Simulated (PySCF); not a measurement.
C₄H₆N₂.
Atom-mapped SMILES: `[CH3:1][c:2]1[n:3][cH:4][cH:5][nH:6]1`

Structure used (GFN2-xTB), in Å, numbered top down from 1:
```xyz
12
C4H6N2 angstrom
C      1.8495    0.0283    0.3661
C      0.3793    0.1287    0.1895
N     -0.4173    0.9491    0.8184
C     -1.6701    0.6996    0.3507
C     -1.6334   -0.2935   -0.5813
N     -0.3161   -0.6552   -0.6794
H      2.1631    0.7527    1.1109
H      2.3650    0.2344   -0.5719
H      2.1302   -0.9706    0.6999
H     -2.5107    1.2527    0.7180
H     -2.4004   -0.7606   -1.1635
H      0.0619   -1.3662   -1.2834
```

Definitions: NICS(0) = −σiso at the ring centroid; NICS(1) = −σiso and NICS(1)zz = −σzz at ±1 Å along the ring normal z. Level: GIAO PBE0/pcSseg-1 (PySCF, non-relativistic, gas phase) on the GFN2-xTB geometry, one conformer.

Ring bond lengths (Å), with Mayer bond orders in brackets: C2–N3 1.305 (1.60), N3–C4 1.360 (1.34), C4–C5 1.362 (1.58), C5–N6 1.370 (1.12), N6–C2 1.361 (1.14).

Q: What do the NICS probes read (ppm)?

A: 
| ring | type | NICS(0) | NICS(1), two faces | NICS(1)zz, two faces | rms pucker (Å) | centre to ring atoms, mean (Å) |
| --- | --- | --- | --- | --- | --- | --- |
| C2–N3–C4–C5–N6 | 5-membered ring with 2 N; formal bonds all aromatic | -12.9 | -11.0 / -11.0 | -30.0 / -30.0 | 0.00 | 1.15 |

Q: What can be read from them?

A: 
- C2–N3–C4–C5–N6: mean NICS(1)zz -30.0 ppm, shielded, aromatic by this magnetic criterion (flat ring, no four-coordinate atom).

Q: What does the geometric index give? HOMA takes Krygowski's 1993 parameters.

A: 
- C2–N3–C4–C5–N6: HOMA 0.90; the largest term is that of C4–C5, α(R − Ropt)² = 0.17. The geometric and the magnetic index point the same way.

Q: At the second NICS(1) probe listed for ring C2–N3–C4–C5–N6, 1 Å off the ring, what do the in-plane components average?

A: The isotropic value is a third of the trace: (3 × -11.0 − (-30.0))/2 = -1.5 ppm.

Q: List the ring angles and the Hirshfeld charges of the ring atoms.

A: 
- C2–N3–C4–C5–N6: C2 111.0° (+0.093 e), N3 106.3° (-0.218 e), C4 110.1° (-0.051 e), C5 105.5° (-0.048 e), N6 107.1° (-0.071 e); sum 540.0° against 540° for a flat convex ring.

Q: What are the shieldings of the ring atoms and their hydrogens in the same run (means over atoms taken as equivalent)?

A: 
```tsv
atoms	environment	σ isotropic (ppm)	principal values of the symmetric part, first atom (ppm)
C2	substituted aromatic carbon	42.1	-24.8, 41.4, 109.8
N3	pyridine-type nitrogen	-31.7	-231.6, -99.3, 235.8
C4	aromatic CH next to a ring nitrogen	53.0	-25.4, 54.5, 130.0
C5	aromatic CH next to a ring nitrogen	68.0	-13.8, 74.6, 143.2
N6	pyrrole-type nitrogen	89.8	-13.5, 116.0, 167.0
H10	aromatic hydrogen	24.62	22.0, 25.3, 26.6
H11	aromatic hydrogen	24.83	22.5, 25.5, 26.5
H12	N–H hydrogen	23.71	18.4, 24.8, 27.9
```

On an x86-64 server with one thread, shared host, this took 11 s wall. This is the whole shielding run at PBE0/pcSseg-1, SCF included.
